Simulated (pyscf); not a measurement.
Single points on ωB97X-D3(BJ)/def2-SVPD structures (PySCF, gas phase). Correlated levels are frozen-core, on RHF or UHF. ΔMP2 is the change of the MP2 total energy from the triple- to the quadruple-zeta basis.

**Question.** For F⁻ (SMILES [F-]) + H₃C–Br (SMILES CBr) -> H₃C–F (SMILES CF) + Br⁻ (SMILES [Br-]), a substitution at C (singlet surface; Br–C broken, C–F formed), PBE/def2-TZVPD gives ΔE‡ = -20.0 kcal/mol and ΔE = -37.2 kcal/mol (zero: the separated reactants). In which direction and how far do PBE0-D3(BJ)/def2-TZVPD, M06-2X/def2-TZVPD, CCSD(T)/def2-TZVPPD + ΔMP2(QZVPPD) move these?

**Answer.** PBE0-D3(BJ): ΔE‡ = -17.5 kcal/mol, ΔE = -41.2 kcal/mol; M06-2X: ΔE‡ = -16.8 kcal/mol, ΔE = -45.2 kcal/mol; CCSD(T): ΔE‡ = -15.3 kcal/mol, ΔE = -39.9 kcal/mol. PBE's barrier lies under all of them, by 2.6 to 4.7 kcal/mol. Its reaction energy lies over all of them, by 2.7 to 8.0 kcal/mol. Low barriers are usual for a GGA, whose delocalisation error favours stretched bonds. On the reactant side the descent ends in a bound adduct, 15.4 kcal/mol under the separated species and 1.6 kcal/mol under the saddle at ωB97X-D3(BJ)/def2-TZVPD. On the product side the descent ends in a bound adduct, 8.4 kcal/mol under the separated species and 33.5 kcal/mol under the saddle at ωB97X-D3(BJ)/def2-TZVPD. At CCSD(T) the saddle lies under the separated reactants, which points to a path from their complex (located at ωB97X-D3(BJ) alone). At PBE, PBE0-D3(BJ), M06-2X it lies under them too, as is common for ion-molecule substitutions in the gas phase: the negative ΔE‡ is counted from the separated reactants, not from their complex. This is the saddle that the search found; another between the same sides may lie lower. The angle at the attacked C is 180°. The CCSD(T) − MP2 part came from the unnamed code, without density fitting, on the same reference. The frozen core leaves the outer d or s,p core shells of the metals and heavy elements correlated in the MP2 and CC values, and def2-TZVPP describes them poorly, which can shift differences by a few kcal/mol. Elements up to Kr have no core potential and no relativistic terms here.
